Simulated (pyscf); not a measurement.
**Four-centre exchange: `[F][Ta]([F])([F])([F])[F]` + `[H][H]` -> `[FH]` + `[F][TaH]([F])([F])[F]`**

Gas phase, singlet surface, charge 0. Bonds broken: F1–Ta2, H7–H8. Bonds formed: F1–H7, Ta2–H8. Optimised with ωB97X-D3(BJ)/def2-SVP in PySCF.

Transition state (Å):

```xyz
8

F     -1.8820     0.6848    -0.0432
Ta     0.1142    -0.1226     0.1195
F      0.4883     1.2851     1.2986
F     -0.5888    -1.7372    -0.5211
F      0.3191     0.7733    -1.4933
F      1.7393    -0.9317     0.5007
H     -1.8021     0.0952     0.8898
H     -1.1331    -0.5121     1.5069
```

One imaginary mode, 739i cm⁻¹; descent along it reached the two sides named, in the forms told below.

```tsv
bond	change	reactant side (Å)	saddle	product side
F1–Ta2	breaks	1.875	2.159	2.372
H7–H8	breaks	0.762	1.094	1.965
F1–H7	forms	2.409	1.107	0.936
Ta2–H8	forms	2.522	1.906	1.775
```

Electronic energies relative to the separated reactants (kJ/mol):

```json
[
 {"level": "ωB97X-D3(BJ)/def2-TZVP", "barrier": "144.1", "reaction energy": "+157.4", "reverse barrier": "-13.3"},
 {"level": "PBE/def2-TZVP", "barrier": "133.6", "reaction energy": "+157.8", "reverse barrier": "-24.2"},
 {"level": "r²SCAN/def2-TZVP", "barrier": "138.2", "reaction energy": "+169.8", "reverse barrier": "-31.6"},
 {"level": "B3LYP-D3(BJ)/def2-TZVP", "barrier": "147.3", "reaction energy": "+156.2", "reverse barrier": "-8.9"},
 {"level": "PBE0-D3(BJ)/def2-TZVP", "barrier": "134.9", "reaction energy": "+149.3", "reverse barrier": "-14.4"},
 {"level": "M06-2X/def2-TZVP", "barrier": "144.4", "reaction energy": "+149.1", "reverse barrier": "-4.7"},
 {"level": "ωB97M-D3(BJ)/def2-TZVP", "barrier": "145.2", "reaction energy": "+151.7", "reverse barrier": "-6.5"},
 {"level": "HF/def2-TZVP", "barrier": "193.8", "reaction energy": "+141.6", "reverse barrier": "52.2"}
]
```

With ωB97M-D3(BJ)/def2-TZVP energies and thermal terms (ideal gas, 1 atm, RRHO with modes under 100 cm⁻¹ raised to 100, one conformer, R ln 2 for rigid chiral ones), in kJ/mol:

| T (K) | ΔH‡ | ΔG‡ | ΔH | ΔG |
|---|---|---|---|---|
| 298 | 151.1 | 184.0 | +161.8 | +152.4 |
| 600 | 146.3 | 219.6 | +158.8 | +144.1 |
| 900 | 144.8 | 256.7 | +156.7 | +137.2 |
| 1200 | 145.1 | 294.0 | +155.4 | +131.0 |

On the product side the descent ends in an adduct with a F–Ta contact, 31.3 kJ/mol under the separated species and 18.0 kJ/mol under the saddle at ωB97X-D3(BJ)/def2-TZVP. At ωB97X-D3(BJ), PBE, r²SCAN, B3LYP-D3(BJ), PBE0-D3(BJ), M06-2X, ωB97M-D3(BJ) the saddle lies under the separated products, which points to a path from their complex (located at ωB97X-D3(BJ) alone), and parting the products costs more than the saddle. What is counted as broken (F–Ta) persists as a longer contact in the product adduct; parting that adduct is a step of its own. At the saddle there is also a short H–Ta contact that neither side keeps. This is the saddle that the search found; another between the same sides may lie lower. Elements past Kr carry the def2 core potentials, without spin-orbit coupling.
